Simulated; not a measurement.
Input:
A basis named .json is the Basis Set Exchange file of that set.

Input:
```yaml
crystal:
  periodic: [false, false, false]
  atoms:
    - {symbol: Si, position_ang: [0.01241810, 0.02066246, 1.21192572]}
    - {symbol: Si, position_ang: [-0.00991521, 0.04867099, -1.12060913]}
    - {symbol: H, position_ang: [-1.20864940, -0.56547163, 1.82210639]}
    - {symbol: H, position_ang: [1.21762135, -0.61946299, 1.79894031]}
    - {symbol: H, position_ang: [-0.03689409, -1.31618260, -1.70716646]}
    - {symbol: H, position_ang: [-1.21053620, 0.78404316, -1.58393597]}
    - {symbol: H, position_ang: [1.20341781, 0.74640588, -1.60837640]}
basis:
  gaussian:
    orbitals: aug-cc-pV_D+d_Z.json
magnetization: {spin_polarized: true, initial_magnetization: 1}
correlation: {method: ccsd_t, electrons: outside_noble_gas}
output: {forces: true}
```

Problem. Predict the final energy.

Solution. -580.99472 Eh (CCSD(T)/aug-cc-pV(D+d)Z). The basis has 109 functions.

It need not be the lowest isomer of its formula.
